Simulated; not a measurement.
**Molecular dynamics of C2H4ClF**

Input file:

```yaml
crystal:
  periodic: [false, false, false]
  atoms:
    - { symbol: Cl, position_ang: [-1.498723, -0.937989, 1.386886] }
    - { symbol: C, position_ang: [-0.360222, 0.235233, -0.719959] }
    - { symbol: F, position_ang: [-0.591201, -0.678549, -1.670256] }
    - { symbol: H, position_ang: [-1.090554, 1.079682, -0.686036] }
    - { symbol: C, position_ang: [0.775005, 0.143272, 0.180347] }
    - { symbol: H, position_ang: [1.56987, -0.544023, -0.137675] }
    - { symbol: H, position_ang: [1.122805, 1.111928, 0.562783] }
    - { symbol: H, position_ang: [0.07302, -0.409554, 1.083809] }
basis:
  gaussian: { orbitals: STO-3G }
hamiltonian:
  xc: b3lyp
  dispersion: d4
md:
  timestep: 0.5
  n_steps: 200
  ensemble: nve
  temperature: 300.0
  initial_velocities: maxwell_boltzmann
  seed: 10227
```

Command:

```bash
$ dft run input.yaml --threads 1 --pin off --max-ram 2048MiB --backend cpu --events-out ev --progress --plain --runs-dir out
```

It starts at the highest image of a converged band. Of that band: Neighbouring images differ by up to 1.7 eV, so the band resolves the path poorly. A vibrational analysis at the climbing image gives one clearly imaginary mode, 1461i cm⁻¹: a first-order saddle point.

Output, in part (step lines, the closing report, with atoms numbered from 0):

```
md step     0: t =     0.00 fs  T =   300.0 K  F+E_penalty+E_count = -17174.37030163 eV  E_kin = 0.232668 eV  conserved = -17174.13763363 eV  (25 SCF iters)
md step     1: t =     0.50 fs  T =   286.0 K  F+E_penalty+E_count = -17174.35929630 eV  E_kin = 0.221806 eV  conserved = -17174.13749075 eV  (31 SCF iters)
md step     2: t =     1.00 fs  T =   247.9 K  F+E_penalty+E_count = -17174.32915215 eV  E_kin = 0.192275 eV  conserved = -17174.13687707 eV  (30 SCF iters)
md step     3: t =     1.50 fs  T =   198.2 K  F+E_penalty+E_count = -17174.28970320 eV  E_kin = 0.153689 eV  conserved = -17174.13601392 eV  (31 SCF iters)
md step     4: t =     2.00 fs  T =   153.4 K  F+E_penalty+E_count = -17174.25434023 eV  E_kin = 0.118998 eV  conserved = -17174.13534185 eV  (32 SCF iters)
md step     5: t =     2.50 fs  T =   126.5 K  F+E_penalty+E_count = -17174.23335709 eV  E_kin = 0.098124 eV  conserved = -17174.13523267 eV  (32 SCF iters)
md step     6: t =     3.00 fs  T =   119.6 K  F+E_penalty+E_count = -17174.22845840 eV  E_kin = 0.092772 eV  conserved = -17174.13568642 eV  (24 SCF iters)
md step     7: t =     3.50 fs  T =   124.3 K  F+E_penalty+E_count = -17174.23273642 eV  E_kin = 0.096396 eV  conserved = -17174.13634069 eV  (32 SCF iters)
[... lines left out ...]
Total energy: -17176.22506564 eV, -631.2146286988 hartree
Atom 0 at    -1.490100    -0.867968     1.160425 Å, force    -1.361440    -2.844190     2.326088 eV/Å
Atom 1 at    -0.612930    -0.194992    -0.199793 Å, force     3.391928     6.833833    -1.403833 eV/Å
Atom 2 at    -0.639494    -0.580514    -1.496414 Å, force    -0.867476    -2.373477    -1.435224 eV/Å
Atom 3 at    -1.123253     0.822277    -0.188511 Å, force     0.368941    -0.213254    -0.237368 eV/Å
Atom 4 at     0.988397     0.189308     0.098282 Å, force    -1.546441    -2.239868     0.012763 eV/Å
Atom 5 at     1.512634    -0.819500     0.037436 Å, force    -0.034201     1.505603     0.204155 eV/Å
Atom 6 at     1.364706     0.909793    -0.687378 Å, force    -0.484941    -0.723179     0.873773 eV/Å
Atom 7 at     0.996482     0.593060     1.128894 Å, force     0.533630     0.054532    -0.340354 eV/Å
Dipole moment:     0.240231     0.194717    -0.177643 e Å
```

The steps, from the saved trajectory:

| time (fs) | T (K) | potential energy less start (eV) | conserved less start (meV/atom) |
| --- | --- | --- | --- |
| 0.0 | 300 | 0.000 | 0.00 |
| 3.0 | 120 | 0.142 | 0.24 |
| 6.0 | 55 | 0.192 | 0.25 |
| 9.0 | 213 | 0.068 | 0.11 |
| 12.0 | 202 | 0.078 | 0.25 |
| 15.0 | 254 | 0.038 | 0.24 |
| 18.0 | 642 | -0.264 | 0.12 |
| 21.0 | 1088 | -0.609 | 0.26 |
| 24.0 | 1649 | -1.046 | 0.00 |
| 27.0 | 1973 | -1.297 | 0.08 |
| 30.0 | 2330 | -1.573 | 0.20 |
| 33.0 | 2809 | -1.947 | -0.15 |
| 36.0 | 2762 | -1.910 | 0.00 |
| 39.0 | 2280 | -1.535 | 0.05 |
| 42.0 | 1868 | -1.215 | 0.08 |
| 45.0 | 2170 | -1.449 | 0.14 |
| 48.0 | 2501 | -1.709 | -0.17 |
| 51.0 | 2145 | -1.430 | 0.15 |
| 54.0 | 2345 | -1.585 | 0.23 |
| 57.0 | 2882 | -2.004 | -0.19 |
| 60.0 | 2528 | -1.727 | 0.06 |
| 63.0 | 1753 | -1.125 | 0.17 |
| 66.0 | 1040 | -0.574 | 0.03 |
| 69.0 | 501 | -0.153 | 0.32 |
| 72.0 | 664 | -0.282 | 0.04 |
| 75.0 | 1100 | -0.620 | 0.01 |
| 78.0 | 1747 | -1.120 | 0.26 |
| 81.0 | 2865 | -1.991 | -0.26 |
| 84.0 | 3034 | -2.121 | -0.14 |
| 87.0 | 2275 | -1.531 | 0.12 |
| 90.0 | 1923 | -1.259 | 0.03 |
| 93.0 | 2103 | -1.398 | 0.11 |
| 96.0 | 2352 | -1.591 | 0.10 |
| 99.0 | 2679 | -1.847 | -0.19 |

The run went to its last step. The conserved energy stayed within 0.34 meV per atom of its start (net change -0.31 meV per atom), so the integration is sound. The system heated up, since it started high on the potential surface and ran downhill. A run of 0.1 ps of so small a system gives no equilibrium averages. The orbitals stay closed-shell, which can raise the energy where a bond breaks towards radicals; this wasn't checked here. Limits of this set-up: minimal basis.

The step under study would form Cl1–H8 and break Cl1–C2, C5–H8. These pairs go: Cl1–H8 1.69 → 2.88 Å, Cl1–C2 2.67 → 1.75 Å, C5–H8 1.27 → 1.11 Å. In the last frame they stand as before the step (other bonds may differ from the relaxed reactants and products). It ends as one piece, C2H4ClF. Pairs count as bonded within 1.25 times the sum of covalent radii (0.12 Å more for H–H).

Last frame:

```xyz
8
Properties=species:S:1:pos:R:3
Cl -1.490 -0.868 1.160
C -0.613 -0.195 -0.200
F -0.639 -0.581 -1.496
H -1.123 0.822 -0.189
C 0.988 0.189 0.098
H 1.513 -0.820 0.037
H 1.365 0.910 -0.687
H 0.997 0.593 1.129
```

Time of the run: 4.4 min on 1 thread of Arm Neoverse V1, on a shared host, peak memory 0.19 GiB.
